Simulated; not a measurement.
# doublet [BH3]− at 6 levels

Wanted: a comparison of 6 runs (UB3LYP/3-21G, UPBE/3-21G, U-r2SCAN0/6-31G*, UPBE/6-31G*, RPA@PBE/6-31G*, UCCSDT/3-21G) of doublet [BH3]−. 

The results are computed with an electronic-structure code.

69 further runs of the same task are left out: 2 that didn't finish, 67 set aside as unsound or not needed.

## Step 1: The system as given

[BH3]−: 4 atoms, total charge -1, spin state doublet. As SMILES of the parent species, `[H]B([H])[H]`. Geometry: relaxed at GFN2-xTB. That shape belongs to the parent species and isn't relaxed for this state.

Bond lengths: B1–H2 1.164 Å, B1–H3 1.165 Å, B1–H4 1.165 Å. Angles: H2–B1–H3 120.0°, H2–B1–H4 120.0°, H3–B1–H4 120.0°.

## Step 2: A single-point energy at UB3LYP/3-21G (run 1)

in.yaml reads:

```yaml
crystal:
  periodic: [false, false, false]
  atoms:
    - {symbol: B, position_ang: [0.000060, 0.000030, -0.001400]}
    - {symbol: H, position_ang: [1.163870, -0.030320, 0.015280]}
    - {symbol: H, position_ang: [-0.555340, 1.023410, -0.018650]}
    - {symbol: H, position_ang: [-0.608600, -0.993120, 0.004770]}
basis:
  gaussian:
    orbitals: 3-21G.json
total_charge: -1
magnetization:
  spin_polarized: true
  initial_magnetization: 1
hamiltonian:
  xc: {name: B3LYP}
accuracy: high
```

The basis set 3-21G is read from a file made from the Basis Set Exchange's data (not shown).

Started as:

```sh
$ dft run in.yaml --threads 1 --pin off --max-ram 2610MiB --events-out events.jsonl --progress --plain --runs-dir runs
```

The program printed:

```text
Warning: RAYON_NUM_THREADS=1 ignored (pool sized by the plan → 1); use --threads N
Functional definition: B3LYP
  name "B3LYP"
  parameter a0 = 0.2
  parameter ax = 0.72
  parameter ac = 0.81
  exchange = (1 - a0 - ax)*slater_x + ax*b88_x + a0*exact_x
  correlation = (1 - ac)*vwn_rpa_c + ac*lyp_c
294 factors; integrals over basis functions are off by at most 2.7e-9 eV
mean field evaluation 1: about -719.0354 eV, gradient 4.3e0 eV
mean field evaluation 2: about -719.1308 eV, gradient 2.6e0 eV
mean field evaluation 4: about -719.1790 eV, gradient 7.4e-2 eV
mean field evaluation 8: about -719.1580 eV, gradient 2.1e-3 eV
mean field evaluation 16: about -719.1580 eV, gradient 3.1e-8 eV
mean field -719.15797229 eV, -26.4285680188 hartree, gradient 3.1e-8 eV, S^2 0.752981; 0 other end points of the search recorded, 0 dependent functions left out
reference -719.15799861 eV, -26.4285689859 hartree; 5, 4 occupied and 10, 11 virtual orbitals, 294 factors
Total energy: -719.15799861 eV, -26.4285689859 hartree
```

It took 0.81 s on 1 thread of Arm Neoverse V1, shared host; peak memory 0.095 GiB.

## Step 3: A single-point energy at UPBE/3-21G (run 2)

molecule.yaml reads:

```yaml
crystal:
  periodic: [false, false, false]
  atoms:
    - symbol: B
      position_ang: [0.000060, 0.000030, -0.001400]
    - symbol: H
      position_ang: [1.163870, -0.030320, 0.015280]
    - symbol: H
      position_ang: [-0.555340, 1.023410, -0.018650]
    - symbol: H
      position_ang: [-0.608600, -0.993120, 0.004770]
basis:
  gaussian: {orbitals: 3-21G.json}
total_charge: -1
magnetization: {spin_polarized: true, initial_magnetization: 1}
hamiltonian: {xc: {name: PBE}}
accuracy: high
```

The basis set 3-21G is read from a file made from the Basis Set Exchange's data (not shown).

Started as:

```sh
$ dft run molecule.yaml --threads 1 --pin off --max-ram 2610MiB --events-out events.jsonl --progress --plain --runs-dir runs
```

The program printed:

```text
Warning: RAYON_NUM_THREADS=1 ignored (pool sized by the plan → 1); use --threads N
Functional definition: PBE
  name "PBE"
  parameter kappa = 0.804
  parameter beta = 0.06672455060314922
  exchange = pbe_x(kappa = kappa, mu = beta*pi^2/3)
  correlation = pbe_c(beta = beta)
294 factors; integrals over basis functions are off by at most 2.7e-9 eV
mean field evaluation 1: about -717.1447 eV, gradient 5.6e0 eV
mean field evaluation 2: about -717.2496 eV, gradient 4.6e0 eV
mean field evaluation 4: about -717.3919 eV, gradient 6.9e-2 eV
mean field evaluation 8: about -717.3666 eV, gradient 1.2e-3 eV
mean field -717.36657619 eV, -26.3627354265 hartree, gradient 6.9e-8 eV, S^2 0.753281; 0 other end points of the search recorded, 0 dependent functions left out
reference -717.36657823 eV, -26.3627355016 hartree; 5, 4 occupied and 10, 11 virtual orbitals, 294 factors
Total energy: -717.36657823 eV, -26.3627355016 hartree
```

It took 0.7 s on 1 thread of Arm Neoverse V1, shared host; peak memory 0.094 GiB.

Runs 3 to 5 aren't shown in full; the table further down has their settings and results.

## Step 4: The energy at UCCSDT/3-21G (run 6)

Changes to molecule.yaml since step 3:

```diff
@@ -12,6 +12,13 @@
 basis:
-  gaussian: {orbitals: 3-21G.json}
+  gaussian:
+    orbitals: 3-21G.json
 total_charge: -1
-magnetization: {spin_polarized: true, initial_magnetization: 1}
-hamiltonian: {xc: {name: PBE}}
+magnetization:
+  spin_polarized: true
+  initial_magnetization: 1
+correlation:
+  method: ccsdt
+  frozen_orbitals: {B: 1, H: 0}
 accuracy: high
+scf:
+  omitted_lower_state_checks: [cluster_reference, increment]
```

The basis set 3-21G is read from a file made from the Basis Set Exchange's data (not shown).

Started as:

```sh
$ dft run molecule.yaml --threads 1 --pin off --max-ram 2610MiB --events-out events.jsonl --progress --plain --runs-dir runs
```

The program printed:

```text
Warning: RAYON_NUM_THREADS=1 ignored (pool sized by the plan → 1); use --threads N
[... 11 lines left out ...]
1 core orbitals not correlated: weight in the atoms' cores, before any rotation towards them, 1.000 or more for the frozen orbitals, at most 0.000 for the correlated occupied ones
[... 20 lines left out ...]
Total energy: -714.57502025 eV, -26.2601476379 hartree
Checks for a lower state left out: cluster_reference, increment
```

Wall time 0.44 s (1 thread of Arm Neoverse V1, shared host).

## Step 5: All runs side by side

| run | level | frozen core orbitals | energy (Eh) | ⟨S²⟩ | wall time |
| --- | --- | --- | --- | --- | --- |
| 1 | UB3LYP/3-21G | – | -26.428569 | 0.753 | 0.81 s |
| 2 | UPBE/3-21G | – | -26.362736 | 0.753 | 0.7 s |
| 3 | U-r2SCAN0/6-31G* (spherical functions) | – | -26.545925 | 0.757 | 2 s |
| 4 | UPBE/6-31G* (spherical functions) | – | -26.505025 | 0.754 | 0.85 s |
| 5 | RPA@PBE/6-31G* (spherical functions) | 1 | -26.492668 | 0.754 | 1 s |
| 6 | UCCSDT/3-21G | 1 | -26.260148 | 0.762 | 0.44 s |

## Step 6: Summary of results

| quantity | value |
| --- | --- |
| run 6: total energy | -26.26015 Eh |
| run 6: correlation energy (1 core orbital frozen) | -78.7 mEh |
| run 6: ⟨S²⟩ of the reference determinant | 0.762 |
| run 6: T1 diagnostic | 0.006 |

In words: Totals of different functionals can't be ranked against each other. All runs together took 5.8 s, the longest 2 s.
